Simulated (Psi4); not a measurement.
# PBE0/def2-TZVPD (sweep point 8) run of BF (SMILES [B]F)

What is the vertical ionisation energy of BF at PBE0/def2-TZVPD (sweep point 8)? 

The calculation is run with Psi4 1.11.

2 further runs of the same task are left out: 2 set aside as unsound or not needed.

## Step 1: The system as given

The species is BF (2 atoms), meant as a singlet with charge 0. SMILES: `[B]F`. The shape is that of a GFN2-xTB optimisation.

Bond lengths: B1–F2 1.244 Å.

## Step 2: The energy at PBE0/def2-TZVPD (sweep point 8)

Input file bf.inp:

```
memory 1600 MB

molecule {
  B      0.000000     0.000000     0.000000
  F      0.000000     0.000000     1.244390
  symmetry c1
}

set {
  reference rks
  puream true
  scf_type pk
  dft_radial_points 99
  dft_spherical_points 590
}

result, w = energy("pbe0/def2-TZVPD", return_wfn=True)
print_variables()
```

The run is started by

```
$ psi4 bf.inp bf.out -n 1
```

bf.out:

```text
[...]
  Running in c1 symmetry.
[...]
  Nuclear repulsion =   19.136263133061178
[...]
  Multiplicity = 1
[...]
  Nalpha       = 7
  Nbeta        = 7
[...]
    Number of basis functions: 77
[...]
   @RKS iter   1:  -124.55063076996309   -4.27274e-01   4.06021e-03 ADIIS/DIIS
[...]
   @RKS iter   6:  -124.58023480365300   -1.97212e-07   6.19247e-07 DIIS
[...]
    Orbital Energies [Eh]
    ---------------------
    Doubly Occupied:
       1A    -24.863841     2A     -6.887959     3A     -1.342255
       4A     -0.648159     5A     -0.556570     6A     -0.556570
       7A     -0.293045
[...]
  @RKS Final Energy:  -124.58023480365300
   => Energetics <=
    Nuclear Repulsion Energy =             19.1362631330611777
    One-Electron Energy =                -209.3971374212195826
    Two-Electron Energy =                  76.5250003934128955
    DFT Exchange-Correlation Energy =     -10.8443609089075039
    Empirical Dispersion Energy =           0.0000000000000000
    VV10 Nonlocal Energy =                  0.0000000000000000
    Total Energy =                       -124.5802348036529992
[...]
 Multipole Moments:
 ------------------------------------------------------------------------------------
     Multipole            Electronic (a.u.)      Nuclear  (a.u.)        Total (a.u.)
 ------------------------------------------------------------------------------------
 L = 1.  Multiply by 2.5417464519 to convert [e a0] to [Debye]
 Dipole X            :          0.0000000            0.0000000            0.0000000
 Dipole Y            :          0.0000000            0.0000000            0.0000000
 Dipole Z            :          0.1104238            0.3206489            0.4310727
 Magnitude           :                                                    0.4310727
[...]
```

Run time: 3 s. Hardware: 1 thread of Intel Xeon 6975P-C (Granite Rapids), shared host; peak memory 0.52 GiB.

## Step 3: The doublet cation, same level

Input file input.in:

```
memory 1.6 GB

molecule {
  1 2
  B      0.000000     0.000000     0.000000
  F      0.000000     0.000000     1.244390
  symmetry c1
}

set globals {
  basis def2-TZVPD
  reference uks
  puream true
  scf_type pk
  dft_radial_points 99
  dft_spherical_points 590
  maxiter 150
}

energy("pbe0")
print_variables()
```

The run is started by

```
$ psi4 -n 1 input.in input.out
```

input.out:

```text
[...]
  Running in c1 symmetry.
[...]
  Nuclear repulsion =   19.136263133061178
[...]
  Multiplicity = 2
[...]
  Nalpha       = 7
  Nbeta        = 6
[...]
    Number of basis functions: 77
[...]
   @UKS iter   1:  -124.13935715300664   -1.60007e-02   4.20921e-03 DIIS/ADIIS
[...]
   @UKS iter   8:  -124.18142927811772   -5.29856e-09   1.53969e-07 DIIS
[...]
   @S^2 Observed:                7.533948732E-01
[...]
    Orbital Energies [Eh]
    ---------------------
    Alpha Occupied:
       1A    -25.196417     2A     -7.351552     3A     -1.663567
       4A     -0.963972     5A     -0.867319     6A     -0.867319
       7A     -0.724305
    Alpha Virtual:
       8A     -0.393703     9A     -0.393703    10A     -0.182402
      11A     -0.134083    12A     -0.087980    13A     -0.087980
      14A     -0.060224    15A     -0.059788    16A     -0.059788
      17A     -0.036376    18A     -0.036376    19A      0.006765
      20A      0.040731    21A      0.063577    22A      0.063577
      23A      0.070752    24A      0.171887    25A      0.218370
[...]
  @UKS Final Energy:  -124.18142927811772
   => Energetics <=
    Nuclear Repulsion Energy =             19.1362631330611777
    One-Electron Energy =                -204.5397217652436268
    Two-Electron Energy =                  71.8462805379900544
    DFT Exchange-Correlation Energy =     -10.6242511839253400
    Empirical Dispersion Energy =           0.0000000000000000
    VV10 Nonlocal Energy =                  0.0000000000000000
    Total Energy =                       -124.1814292781177187
[...]
 Multipole Moments:
 ------------------------------------------------------------------------------------
     Multipole            Electronic (a.u.)      Nuclear  (a.u.)        Total (a.u.)
 ------------------------------------------------------------------------------------
 L = 1.  Multiply by 2.5417464519 to convert [e a0] to [Debye]
 Dipole X            :          0.0000000            0.0000000            0.0000000
 Dipole Y            :          0.0000000            0.0000000            0.0000000
 Dipole Z            :         -1.7227637            0.3206489           -1.4021148
 Magnitude           :                                                    1.4021148
[...]
```

It took 4.5 s on 1 thread of Intel Xeon 6975P-C (Granite Rapids), shared host; peak memory 0.52 GiB.

## Step 4: What came out

At PBE0/def2-TZVPD (sweep point 8):

| quantity | value |
| --- | --- |
| singlet BF: total energy | -124.58023 Eh |
| singlet BF: dipole moment | 1.10 D |
| singlet BF: HOMO energy | -7.97 eV |
| singlet BF: LUMO energy | -0.97 eV |
| singlet BF: HOMO–LUMO gap | 7.00 eV |
| doublet cation: total energy | -124.18143 Eh |
| doublet cation: HOMO energy (highest over α and β) | -19.71 eV |
| doublet cation: LUMO energy (lowest over α and β) | -13.35 eV |
| doublet cation: ⟨S²⟩ | 0.753 |
| vertical ionisation energy (to the doublet cation) | 10.852 eV |

**Reading.** The vertical ionisation energy comes to 10.85 eV (1047 kJ/mol). The negative HOMO energy of the first species, 7.97 eV, lies 2.88 eV below that difference.
